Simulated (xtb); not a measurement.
xtb input:

```bash
xtb mol.xyz --gfn 2 --sp --chrg 1 --uhf 1
```
mol.xyz:
```
6

C      0.01102909     0.00659034     0.69372728
C     -0.01102909    -0.00659034    -0.69372728
H     -0.20866404     0.91610177     1.25199051
H      0.24863065    -0.89222006     1.26189918
H      0.21203297     0.89129169    -1.26921414
H     -0.25199958    -0.91517340    -1.24467556
```

What final total energy does it print?

-5.71080 Eh (GFN2-xTB).
